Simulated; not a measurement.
Input file for the program: U-PBE/cc-pVTZ on NH2 (SMILES [NH2]), 2S+1 = 2, a point of a bond scan (R = 1.028 Å).

Input:
```yaml
crystal:
  periodic: [false, false, false]
  atoms:
    - {symbol: N, position_ang: [-0.00062152, 0.14186962, 0.00000000]}
    - {symbol: H, position_ang: [-0.80403705, -0.50007560, 0.00000000]}
    - {symbol: H, position_ang: [0.80838769, -0.49301171, 0.00000000]}
basis:
  gaussian:
    orbitals: cc-pVTZ
hamiltonian:
  xc: {name: PBE}
magnetization: {spin_polarized: true, initial_magnetization: 1}
```

The log:

```
WARN dft: RAYON_NUM_THREADS=1 ignored (pool sized by the plan → 1); use --threads N
Functional definition: PBE
integrals: 0.00 GiB planned
295 factors; their error is unknown
mean field: 0.10 GiB planned
mean field evaluation 1: about -1515.7091 eV, gradient 2.9e1 eV
mean field evaluation 2: about -1510.8348 eV, gradient 4.3e1 eV
mean field evaluation 4: about -1519.1355 eV, gradient 3.8e-1 eV
mean field evaluation 8: about -1519.1309 eV, gradient 2.0e-3 eV
mean field -1519.13086136 eV, -55.8270294511 hartree, gradient 3.5e-6 eV, S^2 0.752760; 0 other end points of the search recorded, 0 dependent functions left out
reference -1519.13087978 eV, -55.8270301280 hartree; 5, 4 occupied and 53, 54 virtual orbitals, 295 factors
Total energy: -1519.13087978 eV, -55.8270301280 hartree
```

The run converged.

Cost: roughly 0.6 core-seconds.
